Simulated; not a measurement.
Input file:

```yaml
crystal:
  periodic: [false, false, false]
  atoms:
    - {symbol: Al, position_ang: [0.062483, -0.107129, 1.117255]}
    - {symbol: N, position_ang: [-0.102391, 0.111000, -0.677284]}
    - {symbol: C, position_ang: [-0.025771, 0.008275, -1.877608]}
    - {symbol: H, position_ang: [0.057338, 1.226639, 1.877734]}
basis:
  gaussian: {orbitals: cc-pVDZ}
magnetization: {spin_polarized: true, initial_magnetization: 3}
correlation: {method: ccsdt_q, electrons: outside_noble_gas}
```

```sh
$ dft run in.yaml --threads 1 --pin off --events-out ev --progress --plain --max-ram 2393MiB
```

Log:

```
954 factors; integrals over basis functions are off by at most 1.9e-7 eV
mean field evaluation 1: about -9102.6176 eV, gradient 1.7e1 eV
mean field evaluation 2: about -9102.6228 eV, gradient 1.7e1 eV
mean field evaluation 4: about -9105.4424 eV, gradient 4.8e0 eV
mean field evaluation 8: about -9106.1822 eV, gradient 1.0e0 eV
mean field evaluation 16: about -9106.2978 eV, gradient 3.8e-6 eV
mean field evaluation 32: about -9106.1052 eV, gradient 1.3e0 eV
mean field evaluation 64: about -9105.1453 eV, gradient 3.6e-4 eV
mean field evaluation 96: about -9105.9626 eV, gradient 5.9e0 eV
mean field evaluation 128: about -9104.7314 eV, gradient 2.4e-1 eV
mean field evaluation 160: about -9104.7510 eV, gradient 8.7e-2 eV
...
cycle  23  -8.76345551 eV  change    3.4e-5 eV  update   2.1e-5
cycle  24  -8.76343146 eV  change    2.4e-5 eV  update   1.3e-5
cycle  25  -8.76342342 eV  change    8.0e-6 eV  update   8.2e-6
cycle  26  -8.76342240 eV  change    1.0e-6 eV  update   5.8e-6
cycle  27  -8.76342498 eV  change   -2.6e-6 eV  update   3.8e-6
cycle  28  -8.76342979 eV  change   -4.8e-6 eV  update   2.1e-6
cycle  29  -8.76343371 eV  change   -3.9e-6 eV  update   1.7e-6
cycle  30  -8.76343734 eV  change   -3.6e-6 eV  update   1.2e-6
cycle  31  -8.76343926 eV  change   -1.9e-6 eV  update   8.6e-7
cycle  32  -8.76343995 eV  change   -6.9e-7 eV  update   5.8e-7
perturbative correction -0.05055532 eV, -0.0018578738 hartree
Total energy: -9115.11176119 eV, -334.9741787789 hartree
```

Ran on 1 thread of Arm Neoverse V1, shared host: 2.8 min wall, 0.79 GiB peak host memory.
